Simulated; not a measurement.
## bcc Be (high-temperature phase)

Computed with PBE-D3(BJ) (plane waves, PAW).

Numerical settings: plane-wave cutoff 500 eV, scalar-relativistic PAW data made under PBE.

Cell (relaxed at this level):

Space group Im-3m (No. 229); a = b = c = 2.449 Å, α = β = γ = 90.00°

```tsv
atom	site	symmetry	x	y	z
Be	2a	m-3m	0.0000	0.0000	0.0000
```
(The calculation used a cell of 1 atom; values per cell refer to that cell.)

```yaml
equilibrium_volume_per_atom: 7.34 Å³/atom
equilibrium_lattice_constant_a: 2.449 Å
```

Note: symmetry holds this phase in the static calculation, where it need not be a minimum; the relaxation could not lower the start's symmetry, so the cell can be a saddle point above a distorted one.

The computed numbers hold no vibrational or temperature effects.

Computing time: roughly 40 core-seconds.
